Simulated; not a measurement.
Input file:

```yaml
crystal:
  periodic: [false, false, false]
  atoms:
    - {symbol: B, position_ang: [0.000000, 0.004620, 1.487850]}
    - {symbol: Al, position_ang: [0.000000, 0.004620, -0.752601]}
    - {symbol: H, position_ang: [0.000000, 0.827118, 2.033439]}
    - {symbol: H, position_ang: [0.000000, -1.000360, 2.154486]}
basis:
  gaussian: {orbitals: cc-pVDZ}
magnetization: {spin_polarized: false}
hamiltonian: {pseudopotentials: {relativity: scalar}}
correlation: {method: ccsdt_q_b, electrons: outside_noble_gas}
output: {forces: true}
```

```sh
$ dft run in.yaml --threads 1 --pin off --events-out ev --progress --plain --max-ram 2393MiB
```

The program prints:

```
773 factors; integrals over basis functions are off by at most 2.1e-7 eV
mean field evaluation 1: about -7293.2332 eV, gradient 1.2e1 eV
mean field evaluation 2: about -7293.2334 eV, gradient 1.2e1 eV
mean field evaluation 4: about -7294.0212 eV, gradient 9.2e-1 eV
mean field evaluation 8: about -7294.0287 eV, gradient 4.2e-4 eV
mean field evaluation 16: about -7282.2225 eV, gradient 1.8e1 eV
mean field evaluation 32: about -7285.6157 eV, gradient 5.4e0 eV
mean field evaluation 64: about -7284.6458 eV, gradient 1.5e-3 eV
mean field evaluation 96: about -7294.0287 eV, gradient 3.3e-2 eV
mean field -7294.02866850 eV, -268.0506094970 hartree, gradient 3.2e-6 eV, S^2 0.000000; 4 other end points of the search recorded, 0 dependent functions left out; unrestricted orbitals would lower it
determinant -7294.02866850 eV, -268.0506094970 hartree, with singles and doubles -7298.41601058 eV, -268.2118413449 hartree
determinant -7290.54548314 eV, -267.9226047964 hartree, with singles and doubles -7295.57473609 eV, -268.1074264333 hartree
6 core orbitals not correlated: weight in the atoms' cores, before any rotation towards them, 1.000 or more for the frozen orbitals, at most 0.000 for the correlated occupied ones
reference -7294.02866850 eV, -268.0506094970 hartree; 4, 4 occupied and 32, 32 virtual orbitals, 773 factors
second order -3.37090583 eV of doubles, -0.00000000 eV of singles
cycle   1  -4.07057682 eV  change   -7.0e-1 eV  update   8.1e-2
cycle   2  -4.48470913 eV  change   -4.1e-1 eV  update   3.8e-2
cycle   3  -4.50132065 eV  change   -1.7e-2 eV  update   1.2e-2
cycle   4  -4.50172145 eV  change   -4.0e-4 eV  update   6.7e-3
cycle   5  -4.50241190 eV  change   -6.9e-4 eV  update   4.0e-3
cycle   6  -4.50227314 eV  change    1.4e-4 eV  update   2.9e-3
cycle   7  -4.50347134 eV  change   -1.2e-3 eV  update   1.7e-3
cycle   8  -4.50484729 eV  change   -1.4e-3 eV  update   7.9e-4
cycle   9  -4.50494201 eV  change   -9.5e-5 eV  update   3.8e-4
cycle  10  -4.50465125 eV  change    2.9e-4 eV  update   1.9e-4
cycle  11  -4.50466149 eV  change   -1.0e-5 eV  update   8.9e-5
cycle  12  -4.50469462 eV  change   -3.3e-5 eV  update   4.2e-5
cycle  13  -4.50474655 eV  change   -5.2e-5 eV  update   1.9e-5
cycle  14  -4.50475801 eV  change   -1.1e-5 eV  update   8.3e-6
cycle  15  -4.50475444 eV  change    3.6e-6 eV  update   4.0e-6
cycle  16  -4.50475056 eV  change    3.9e-6 eV  update   2.0e-6
cycle  17  -4.50474899 eV  change    1.6e-6 eV  update   1.0e-6
cycle  18  -4.50474847 eV  change    5.2e-7 eV  update   6.1e-7
perturbative correction -0.00500227 eV, -0.0001838299 hartree
the calculation of the forces begins
Total energy: -7298.53841923 eV, -268.2163397796 hartree
Relativity: scalar
Atom 0 at     0.000000     0.004620     1.487850 Å, force    -0.000000    -7.691940    -5.252275 eV/Å
Atom 1 at     0.000000     0.004620    -0.752601 Å, force     0.000000    -0.048139    -0.144555 eV/Å
Atom 2 at     0.000000     0.827118     2.033439 Å, force    -0.000000     8.150477     5.310479 eV/Å
Atom 3 at     0.000000    -1.000360     2.154486 Å, force     0.000000    -0.410397     0.086351 eV/Å
Dipole moment:    -0.000000     0.046077     0.099817 e Å
```

Forces (eV/Å):
```
B    0.000 -7.692 -5.252
Al   0.000 -0.048 -0.145
H    0.000  8.150  5.310
H    0.000 -0.410  0.086
```

Ran on 1 thread of Arm Neoverse V1, shared host: 30 s wall, 0.66 GiB peak host memory.
